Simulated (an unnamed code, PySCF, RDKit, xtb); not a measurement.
**Solving CH4FN, step by step**

Only the formula CH4FN is given. Aim: find the structure of lowest free energy at 298.15 K, then its properties.

The funnel: GFN2-xTB relaxations, single points with a density functional, relaxations at B3LYP-D4/def2-TZVP, harmonic vibrations, and a last energy at a higher level. All values are calculated.

4 further runs of the same task are left out: 4 set aside as unsound or not needed.

## Step 1: Possible bonding patterns

All bonding patterns within simple valence rules are listed by program: one Lewis structure each, at most two rings and one unusual centre or charged pair. O–O, O–halogen and N–halogen bonds and N–N–N chains are not drawn. That gives 2 candidates.

| label | SMILES | spin |
| --- | --- | --- |
| c016 | NCF | singlet |
| c595 | [NH3+][CH-]F | singlet |

Candidates are built by distance geometry, with a force field where one applies, in up to four conformers (letters a to d).

## Step 2: First filter: tight binding

All 2 starts are relaxed the same way. One of them, c595a (enumerated, embedded by distance geometry and MMFF94), in full:

Contents of start.xyz:

```xyz
7
c595a
C     -0.412543     0.856006     0.757229
F      0.911859     1.211392     0.782842
N     -1.251119     1.099835     1.830633
H     -1.659180     0.249192     2.220964
H     -0.722984     1.613007     2.609831
H     -2.050829     1.717954     1.571074
H     -0.626083     0.339081    -0.165442
```

Run with:

```
$ xtb start.xyz --gfn 2 --opt
```

Standard output, cut to the lines that bear on the results:

```text
* xtb version 6.7.1
[...]
          :  # basis functions                  16          :
[...]
          :  # electrons                        20          :
[...]
          :  Hamiltonian                  GFN2-xTB          :
[...]
          :  net charge                          0          :
          :  unpaired electrons                  0          :
[...]
   *** convergence criteria satisfied after 9 iterations ***
[...]
   *** GEOMETRY OPTIMIZATION CONVERGED AFTER 29 ITERATIONS ***
[...]
   *** convergence criteria satisfied after 3 iterations ***
[...]
         ::                     SUMMARY                     ::
         :::::::::::::::::::::::::::::::::::::::::::::::::::::
         :: total energy             -11.712868678713 Eh    ::
         :: gradient norm              0.000387415709 Eh/a0 ::
         :: HOMO-LUMO gap              6.395160694463 eV    ::
         ::.................................................::
         :: SCC energy               -11.787494872927 Eh    ::
         :: -> isotropic ES            0.046223746203 Eh    ::
         :: -> anisotropic ES          0.000973762362 Eh    ::
         :: -> anisotropic XC          0.001351410159 Eh    ::
         :: -> dispersion             -0.001872902319 Eh    ::
         :: repulsion energy           0.074626194214 Eh    ::
         :: add. restraining           0.000000000000 Eh    ::
         :: total charge               0.000000000000 e     ::
         :::::::::::::::::::::::::::::::::::::::::::::::::::::
[...]
        10        2.0000           -0.3035308              -8.2595 (HOMO)
        11                         -0.0685130              -1.8643 (LUMO)
[...]
     #   Z          covCN         q      C6AA      α(0)
     1   6          2.593    -0.120    31.061     9.113
     2   9          0.781    -0.347    12.866     4.237
     3   7          3.473    -0.138    23.980     7.273
     4   1          0.859     0.206     1.078     1.626
     5   1          0.860     0.227     0.980     1.551
     6   1          0.860     0.211     1.052     1.607
     7   1          0.921    -0.038     3.817     3.056
[...]
     #   Z sym  total        # sym  WBO       # sym  WBO       # sym  WBO
 ---------------------------------------------------------------------------
     1   6      2.686 --     7      0.982     2      0.896     3      0.785
     2   9      0.937 --     1      0.896
     3   7      3.623 --     6      0.945     5      0.938     4      0.932
                             1      0.785
     4   1      0.958 --     3      0.932
     5   1      0.949 --     3      0.938
     6   1      0.956 --     3      0.945
     7   1      0.999 --     1      0.982
 ---------------------------------------------------------------------------
[...]
molecular dipole:
                 x           y           z       tot (Debye)
 q only:       -1.813       0.351       1.295
   full:       -2.098      -0.146       1.680       6.840
molecular quadrupole (traceless):
[...]
          | TOTAL ENERGY              -11.712868678713 Eh   |
          | GRADIENT NORM               0.000387415709 Eh/α |
          | HOMO-LUMO GAP               6.395160694463 eV   |
           -------------------------------------------------
[...]
```

## Step 3: Distinct minima at GFN2-xTB

2 of the 2 relaxations converged. 2 distinct structures remain:

| label | start | SMILES after | spin | energy (kcal/mol) |
| --- | --- | --- | --- | --- |
| c016a | drawn | NCF | singlet | 0.0 |
| c595a | drawn | [NH3+][CH-]F | singlet | 68.6 |

## Step 4: Second filter: single points

A choice of the minima (the low ones first, few conformers of a pattern, up to a cap) and the lowest that fell apart get a single point at r2SCAN-D4/def2-SVP on the tight-binding geometry, and one at HF/STO-3G for comparison. The lowest singlets are also tried as triplets at the same geometry (label ending in t). The first, c016a:

Contents of input.yaml:

```yaml
crystal:
  periodic: [false, false, false]
  atoms:
    - symbol: C
      position_ang: [-0.729464, 1.017420, 0.832293]
    - symbol: F
      position_ang: [0.593440, 0.560778, 0.953061]
    - symbol: "N"
      position_ang: [-1.388659, 1.152652, 2.068075]
    - symbol: H
      position_ang: [-0.932993, 1.826940, 2.670972]
    - symbol: H
      position_ang: [-1.465932, 0.269544, 2.557560]
    - symbol: H
      position_ang: [-1.234856, 0.279748, 0.200745]
    - symbol: H
      position_ang: [-0.658044, 1.983583, 0.322312]
basis:
  gaussian: {orbitals: def2-SVP}
magnetization: {spin_polarized: false, initial_magnetization: 0}
scf: {lower_state_search: "off"}
hamiltonian: {xc: {name: r2SCAN}, dispersion: d4}
```

Run with:

```
$ dft run input.yaml --threads 2 --pin off --max-ram 4350MiB --events-out events.jsonl --progress --plain --runs-dir runs
```

Standard output, cut to the lines that bear on the results:

```text
Warning: RAYON_NUM_THREADS=2 ignored (pool sized by the plan → 2); use --threads N
Functional definition: r2SCAN
  name "r2SCAN"
[...]
710 factors; their error is unknown
[...]
mean field -5302.18046955 eV, -194.8515383088 hartree, gradient 1.5e-6 eV, S^2 0.000000; 0 other end points of the search recorded, 0 dependent functions left out
reference -5302.18047629 eV, -194.8515385567 hartree; 13, 13 occupied and 49, 49 virtual orbitals, 710 factors
Total energy: -5302.19599632 eV, -194.8521089073 hartree
Checks for a lower state left out: stability, starts, cluster_reference, orbital_swaps, neighbouring_geometries, increment
```

It took 0.87 s on 2 threads of Arm Neoverse V1, shared host.

Relative energies in kcal/mol, each column from its lowest structure that stays in one piece:

| label | SMILES | spin | GFN2-xTB | HF/STO-3G | r2SCAN-D4/def2-SVP |
| --- | --- | --- | --- | --- | --- |
| c016a | NCF | singlet | 0.0 | 0.0 | 0.0 |
| c595a | [NH3+][CH-]F | singlet | 68.6 | 86.6 | 73.3 |
| c595at | [NH3+][CH-]F | triplet | – | – | 153.4 |
| c016at | NCF | triplet | – | – | 168.9 |

## Step 5: Relaxing the best candidates

3 candidates are relaxed at B3LYP-D4/def2-TZVP (chosen among the lowest in one piece, with other spins of them). The first, c016a:

Contents of input.yaml:

```yaml
basis:
  gaussian: {orbitals: def2-TZVP}
crystal:
  periodic: [false, false, false]
  atoms:
    - {symbol: C, position_ang: [-0.729464, 1.017420, 0.832293]}
    - {symbol: F, position_ang: [0.593440, 0.560778, 0.953061]}
    - {symbol: "N", position_ang: [-1.388659, 1.152652, 2.068075]}
    - {symbol: H, position_ang: [-0.932993, 1.826940, 2.670972]}
    - {symbol: H, position_ang: [-1.465932, 0.269544, 2.557560]}
    - {symbol: H, position_ang: [-1.234856, 0.279748, 0.200745]}
    - {symbol: H, position_ang: [-0.658044, 1.983583, 0.322312]}
total_charge: 0
scf: {lower_state_search: off}
relax: {f_tol: 0.003}
hamiltonian: {xc: {name: B3LYP}, dispersion: d4}
```

Run with:

```
$ dft run input.yaml --threads 2 --pin off --max-ram 4350MiB --events-out events.jsonl --progress --plain --runs-dir runs
```

Standard output, cut to the lines that bear on the results:

```text
Warning: RAYON_NUM_THREADS=2 ignored (pool sized by the plan → 2); use --threads N
[...]
Functional definition: B3LYP
  name "B3LYP"
[...]
667 factors; their error is unknown
[...]
mean field -5311.51782610 eV, -195.1946798331 hartree, gradient 4.1e-6 eV, S^2 0.000000; 0 other end points of the search recorded, 0 dependent functions left out
[...]
reference -5311.51801162 eV, -195.1946866510 hartree; 13, 13 occupied and 104, 104 virtual orbitals, 667 factors
relax step   1: F+E_penalty+E_count = -5311.62221778 eV  Δ(F+E_penalty+E_count) = +0.000e0 eV  max|allowed force component| = 4.965e-1 eV/Å  Δτ_max = 0.0000 Å  (15 SCF iters, accepted)
[...]
relax step   6: F+E_penalty+E_count = -5311.62988636 eV  Δ(F+E_penalty+E_count) = -2.799e-6 eV  max|allowed force component| = 5.839e-3 eV/Å  Δτ_max = 0.0005 Å  (22 SCF iters, accepted)
[...]
relax step   7: F+E_penalty+E_count = -5311.62988675 eV  Δ(F+E_penalty+E_count) = -3.969e-7 eV  max|allowed force component| = 2.127e-3 eV/Å  Δτ_max = 0.0002 Å  (23 SCF iters, accepted)
Total energy: -5311.63007223 eV, -195.1988048023 hartree
Atom 0 at    -0.725306     1.016114     0.830326 Å, force     0.000484    -0.000118    -0.000250 eV/Å
Atom 1 at     0.615811     0.553018     0.938888 Å, force     0.000094    -0.000035    -0.000175 eV/Å
Atom 2 at    -1.377385     1.148292     2.069078 Å, force    -0.001044     0.000201    -0.000653 eV/Å
Atom 3 at    -0.947186     1.835016     2.673612 Å, force     0.000910     0.001965     0.000668 eV/Å
Atom 4 at    -1.478330     0.270786     2.560930 Å, force    -0.000414    -0.002127     0.000389 eV/Å
Atom 5 at    -1.239608     0.286670     0.205093 Å, force    -0.000181    -0.000271     0.000065 eV/Å
Atom 6 at    -0.664504     1.980769     0.327091 Å, force     0.000151     0.000384    -0.000043 eV/Å
Dipole moment:    -0.218400     0.064142     0.138594 e Å
Checks for a lower state left out: stability, starts, cluster_reference, orbital_swaps, neighbouring_geometries, increment
```

Run time: 7.8 s. Hardware: 2 threads of Arm Neoverse V1, shared host.

Energy change by step (eV): 0.0000, -0.0059, -0.0072, -0.0073, -0.0077, -0.0077, -0.0077.

After the run. Bond lengths: C1–F2 1.423 Å, C1–N3 1.406 Å, N3–H4 1.011 Å, N3–H5 1.011 Å, C1–H6 1.090 Å, C1–H7 1.090 Å. Angles: F2–C1–N3 113.6°, F2–C1–H6 105.7°, F2–C1–H7 105.7°, N3–C1–H6 110.5°, N3–C1–H7 110.5°, C1–N3–H4 113.2°, C1–N3–H5 113.2°, H6–C1–H7 110.7°, H4–N3–H5 109.9°.

## Step 6: The relaxed candidates

| label | spin | r2SCAN-D4/def2-SVP (kcal/mol) | B3LYP-D4/def2-TZVP, relaxed (kcal/mol) | time |
| --- | --- | --- | --- | --- |
| c016a | singlet | 0.0 | 0.0 | 7.8 s |
| c595a | singlet | 73.3 | 69.5 | 7.8 s |
| c595at | triplet | 153.4 | 127.4 | 30 s |

c016a: Bond lengths: C1–F2 1.423 Å, C1–N3 1.406 Å, N3–H4 1.011 Å, N3–H5 1.011 Å, C1–H6 1.090 Å, C1–H7 1.090 Å. Angles: F2–C1–N3 113.6°, F2–C1–H6 105.7°, F2–C1–H7 105.7°, N3–C1–H6 110.5°, N3–C1–H7 110.5°, C1–N3–H4 113.2°, C1–N3–H5 113.2°, H6–C1–H7 110.7°, H4–N3–H5 109.9°.

c595a: Bond lengths: C1–F2 1.429 Å, C1–N3 1.577 Å, N3–H4 1.032 Å, N3–H5 1.016 Å, N3–H6 1.018 Å, C1–H7 1.105 Å. Angles: F2–C1–N3 98.6°, F2–C1–H7 102.7°, N3–C1–H7 100.0°, C1–N3–H4 116.3°, C1–N3–H5 107.0°, C1–N3–H6 108.0°, H4–N3–H5 107.6°, H4–N3–H6 109.7°, H5–N3–H6 107.9°.

c595at: Bond lengths: C1–F2 1.326 Å, C1–N3 1.450 Å, N3–H4 1.082 Å, N3–H5 1.073 Å, N3–H6 1.086 Å, C1–H7 1.079 Å. Angles: F2–C1–N3 114.3°, F2–C1–H7 116.1°, N3–C1–H7 119.2°, C1–N3–H4 111.9°, C1–N3–H5 111.2°, C1–N3–H6 109.6°, H4–N3–H5 108.8°, H4–N3–H6 107.3°, H5–N3–H6 107.9°.

## Step 7: Are they minima? Harmonic frequencies

The lowest few in one piece go on as finalists. Harmonic vibrations at B3LYP-D4/def2-TZVP test each finalist and give the zero-point energy and the thermal terms. The first, c016a:

Contents of input.yaml:

```yaml
crystal:
  periodic: [false, false, false]
  atoms:
    - {symbol: C, position_ang: [-0.725306, 1.016114, 0.830326]}
    - {symbol: F, position_ang: [0.615811, 0.553018, 0.938888]}
    - {symbol: "N", position_ang: [-1.377385, 1.148292, 2.069078]}
    - {symbol: H, position_ang: [-0.947186, 1.835016, 2.673612]}
    - {symbol: H, position_ang: [-1.478330, 0.270786, 2.560930]}
    - {symbol: H, position_ang: [-1.239608, 0.286670, 0.205093]}
    - {symbol: H, position_ang: [-0.664504, 1.980769, 0.327091]}
basis:
  gaussian:
    orbitals: def2-TZVP
hamiltonian:
  xc: {name: B3LYP}
  dispersion: d4
scf:
  lower_state_search: "off"
phonons: {}
```

Run with:

```
$ dft run input.yaml --threads 2 --pin off --max-ram 4350MiB --events-out events.jsonl --progress --plain --runs-dir runs
```

Standard output, cut to the lines that bear on the results:

```text
Warning: RAYON_NUM_THREADS=2 ignored (pool sized by the plan → 2); use --threads N
[... 2 set-up lines as earlier in the session ...]
[...]
667 factors; their error is unknown
[...]
mean field -5311.52562666 eV, -195.1949664983 hartree, gradient 4.2e-6 eV, S^2 0.000000; 0 other end points of the search recorded, 0 dependent functions left out
[...]
reference -5311.52581195 eV, -195.1949733075 hartree; 13, 13 occupied and 104, 104 virtual orbitals, 667 factors
[...]
667 factors; their error is unknown
mean field -5311.52551465 eV, -195.1949623822 hartree, gradient 1.7e-6 eV, S^2 0.000000; 0 other end points of the search recorded, 0 dependent functions left out
[...]
reference -5311.52570003 eV, -195.1949691945 hartree; 13, 13 occupied and 104, 104 virtual orbitals, 667 factors
[...]
667 factors; their error is unknown
[...]
Total energy: -5311.63007299 eV, -195.1988048302 hartree
Atom 0 at    -0.725306     1.016114     0.830326 Å, force     0.000482    -0.000153    -0.000241 eV/Å
Atom 1 at     0.615811     0.553018     0.938888 Å, force     0.000085    -0.000032    -0.000182 eV/Å
Atom 2 at    -1.377385     1.148292     2.069078 Å, force    -0.001041     0.000192    -0.000647 eV/Å
Atom 3 at    -0.947186     1.835016     2.673612 Å, force     0.000906     0.001962     0.000667 eV/Å
Atom 4 at    -1.478330     0.270786     2.560930 Å, force    -0.000413    -0.002110     0.000379 eV/Å
Atom 5 at    -1.239608     0.286670     0.205093 Å, force    -0.000169    -0.000258     0.000074 eV/Å
Atom 6 at    -0.664504     1.980769     0.327091 Å, force     0.000151     0.000399    -0.000049 eV/Å
Dipole moment:    -0.218400     0.064142     0.138593 e Å
Vibrations: 425.29 460.67 766.70 906.40 932.64 1178.51 1253.18 1380.46 1408.09 1514.76 1676.75 3067.47 3121.96 3520.80 3604.74 cm⁻¹, zero-point energy 1.563342 eV
Checks for a lower state left out: stability, starts, cluster_reference, orbital_swaps, neighbouring_geometries, increment
```

Run time: 40 s. Hardware: 2 threads of Arm Neoverse V1, shared host.

## Step 8: Zero-point energy and free-energy terms

At 298.15 K and 1 atm, ideal gas, rigid rotor and harmonic oscillator:

| label | SMILES | spin | point group | lowest mode (cm⁻¹) | zero-point (kcal/mol) | G − E (kcal/mol) |
| --- | --- | --- | --- | --- | --- | --- |
| c016a | NCF | singlet | Cs | 425 | 36.1 | 20.4 |
| c595a | [NH3+][CH-]F | singlet | C1 | 246 | 34.8 | 18.5 |
| c595at | [NH3+][CH-]F | triplet | C1 | 164 | 27.9 | 10.9 |

Chiral structures get −RT ln 2 for their mirror image.

## Step 9: The final energy

Each finalist gets a single point at CCSD(T)/def2-TZVPP.

c016a, CCSD(T)/def2-TZVPP:

input.yaml, as its differences from that of step 7:

```diff
@@ -11,9 +11,3 @@
 basis:
-  gaussian:
-    orbitals: def2-TZVP
-hamiltonian:
-  xc: {name: B3LYP}
-  dispersion: d4
-scf:
-  lower_state_search: "off"
-phonons: {}
+  gaussian: {orbitals: def2-TZVPP}
+correlation: {method: ccsd_t, frozen_orbitals: {F: 1, C: 1, "N": 1, H: 0}}
```

Run with:

```
$ dft run input.yaml --threads 2 --pin off --max-ram 4350MiB --events-out events.jsonl --progress --plain --runs-dir runs
```

Standard output, cut to the lines that bear on the results:

```text
Warning: RAYON_NUM_THREADS=2 ignored (pool sized by the plan → 2); use --threads N
Functional definition: HF
  name "HF"
[...]
899 factors; integrals over basis functions are off by at most 1.0e-3 eV
[...]
mean field -5283.52634537 eV, -194.1660118895 hartree, gradient 2.2e-6 eV, S^2 0.000000; 0 other end points of the search recorded, 0 dependent functions left out
3 core orbitals not correlated: weight in the atoms' cores, before any rotation towards them, 1.000 or more for the frozen orbitals, at most 0.000 for the correlated occupied ones
reference -5283.52634537 eV, -194.1660118895 hartree; 10, 10 occupied and 136, 136 virtual orbitals, 899 factors
second order -17.44981435 eV of doubles, -0.00000000 eV of singles
cycle   1  -17.53319972 eV  change   -8.3e-2 eV  update   7.9e-2
[...]
cycle   9  -17.97291763 eV  change   -4.7e-6 eV  update   1.5e-5
perturbative correction -0.60293651 eV, -0.0221575079 hartree
Total energy: -5302.10219950 eV, -194.8486619377 hartree
```

It took 17 s on 2 threads of Arm Neoverse V1, shared host; peak memory 1 GiB.

## Step 10: c595a at CCSD(T)/def2-TZVPP

Contents of input.yaml:

```yaml
basis:
  gaussian:
    orbitals: def2-TZVPP
crystal:
  periodic: [false, false, false]
  atoms:
    - {symbol: C, position_ang: [-0.335168, 1.288318, 0.527567]}
    - {symbol: F, position_ang: [0.851296, 0.669156, 1.029771]}
    - {symbol: "N", position_ang: [-1.235259, 1.154551, 1.816064]}
    - {symbol: H, position_ang: [-1.268977, 0.221241, 2.256161]}
    - {symbol: H, position_ang: [-0.868163, 1.806286, 2.503995]}
    - {symbol: H, position_ang: [-2.177437, 1.453223, 1.573106]}
    - {symbol: H, position_ang: [-0.777172, 0.493693, -0.099532]}
correlation:
  method: ccsd_t
  frozen_orbitals: {F: 1, C: 1, "N": 1, H: 0}
```

Run with:

```
$ dft run input.yaml --threads 2 --pin off --max-ram 4350MiB --events-out events.jsonl --progress --plain --runs-dir runs
```

Standard output, cut to the lines that bear on the results:

```text
Warning: RAYON_NUM_THREADS=2 ignored (pool sized by the plan → 2); use --threads N
[... 2 set-up lines as earlier in the session ...]
[...]
902 factors; integrals over basis functions are off by at most 1.1e-3 eV
[...]
mean field -5280.39963206 eV, -194.0511072948 hartree, gradient 6.9e-6 eV, S^2 0.000000; 0 other end points of the search recorded, 0 dependent functions left out
3 core orbitals not correlated: weight in the atoms' cores, before any rotation towards them, 1.000 or more for the frozen orbitals, at most 0.000 for the correlated occupied ones
reference -5280.39963206 eV, -194.0511072948 hartree; 10, 10 occupied and 136, 136 virtual orbitals, 902 factors
second order -17.46961592 eV of doubles, -0.00000000 eV of singles
cycle   1  -17.58750846 eV  change   -1.2e-1 eV  update   8.3e-2
[...]
cycle  11  -18.05820386 eV  change    2.5e-5 eV  update   1.5e-5
perturbative correction -0.62795048 eV, -0.0230767544 hartree
Total energy: -5299.08578640 eV, -194.7378108007 hartree
```

Wall time 19 s (2 threads of Arm Neoverse V1, shared host); peak memory 1 GiB.

## Step 11: Putting it together

Energies in kcal/mol from c016a; G adds the thermal terms to the CCSD(T)/def2-TZVPP energy. The columns left of the relaxed level are at the tight-binding geometries.

| label | SMILES | spin | r2SCAN-D4/def2-SVP | B3LYP-D4/def2-TZVP | HF/def2-TZVPP | MP2/def2-TZVPP | CCSD(T)/def2-TZVPP | G | share at equilibrium | T1 |
| --- | --- | --- | --- | --- | --- | --- | --- | --- | --- | --- |
| c016a | NCF | singlet | 0.0 | 0.0 | 0.0 | 0.0 | 0.0 | 0.0 | 100.0 % | 0.011 |
| c595a | [NH3+][CH-]F | singlet | 73.3 | 69.5 | 72.1 | 71.6 | 69.6 | 67.6 | < 0.1 % | 0.012 |
| c595at | [NH3+][CH-]F | triplet | 153.4 | 127.4 | 123.7 | 135.3 | 133.5 | 123.9 | < 0.1 % | 0.017 |

Lowest found: c016a, `NCF`, a singlet of point group Cs. Bond lengths: C1–F2 1.423 Å, C1–N3 1.406 Å, N3–H4 1.011 Å, N3–H5 1.011 Å, C1–H6 1.090 Å, C1–H7 1.090 Å. Angles: F2–C1–N3 113.6°, F2–C1–H6 105.7°, F2–C1–H7 105.7°, N3–C1–H6 110.5°, N3–C1–H7 110.5°, C1–N3–H4 113.2°, C1–N3–H5 113.2°, H6–C1–H7 110.7°, H4–N3–H5 109.9°.

```xyz
7

C    -0.7253    1.0161    0.8303
F     0.6158    0.5530    0.9389
N    -1.3774    1.1483    2.0691
H    -0.9472    1.8350    2.6736
H    -1.4783    0.2708    2.5609
H    -1.2396    0.2867    0.2051
H    -0.6645    1.9808    0.3271
```

## Step 12: Density, orbitals and dipole (PBE0/def2-TZVPD)

Contents of input.yaml:

```yaml
crystal:
  periodic: [false, false, false]
  atoms:
    - symbol: C
      position_ang: [-0.725306, 1.016114, 0.830326]
    - symbol: F
      position_ang: [0.615811, 0.553018, 0.938888]
    - symbol: "N"
      position_ang: [-1.377385, 1.148292, 2.069078]
    - symbol: H
      position_ang: [-0.947186, 1.835016, 2.673612]
    - symbol: H
      position_ang: [-1.478330, 0.270786, 2.560930]
    - symbol: H
      position_ang: [-1.239608, 0.286670, 0.205093]
    - symbol: H
      position_ang: [-0.664504, 1.980769, 0.327091]
basis:
  gaussian: {orbitals: def2-TZVPD}
magnetization: {spin_polarized: false, initial_magnetization: 0}
hamiltonian: {xc: {name: PBE0}}
output: {forces: true, orbitals: {seedname: orbitals}}
```

Run with:

```
$ dft run input.yaml --threads 2 --pin off --max-ram 4350MiB --events-out events.jsonl --progress --plain --runs-dir runs
```

Standard output, cut to the lines that bear on the results:

```text
Warning: RAYON_NUM_THREADS=2 ignored (pool sized by the plan → 2); use --threads N
Functional definition: PBE0
  name "PBE0"
[...]
754 factors; their error is unknown
[...]
mean field -5305.77911112 eV, -194.9837859473 hartree, gradient 3.0e-5 eV, S^2 0.000000; 0 other end points of the search recorded, 0 dependent functions left out
[...]
reference -5305.77914413 eV, -194.9837871604 hartree; 13, 13 occupied and 137, 137 virtual orbitals, 754 factors
Total energy: -5305.77914413 eV, -194.9837871604 hartree
Atom 0 at    -0.725306     1.016114     0.830326 Å, force     0.253026    -0.107923     0.305723 eV/Å
Atom 1 at     0.615811     0.553018     0.938888 Å, force    -0.371611     0.128294    -0.029946 eV/Å
Atom 2 at    -1.377385     1.148292     2.069078 Å, force     0.114912    -0.026716    -0.173612 eV/Å
Atom 3 at    -0.947186     1.835016     2.673612 Å, force    -0.007067    -0.027032    -0.032829 eV/Å
Atom 4 at    -1.478330     0.270786     2.560930 Å, force     0.012289     0.029789    -0.028733 eV/Å
Atom 5 at    -1.239608     0.286670     0.205093 Å, force    -0.010505    -0.026730    -0.022271 eV/Å
Atom 6 at    -0.664504     1.980769     0.327091 Å, force     0.008955     0.030319    -0.018333 eV/Å
Dipole moment:    -0.227382     0.068103     0.125945 e Å
```

Run time: 1.9 s. Hardware: 2 threads of Arm Neoverse V1, shared host.

(Part 1 of 2 ends here.)
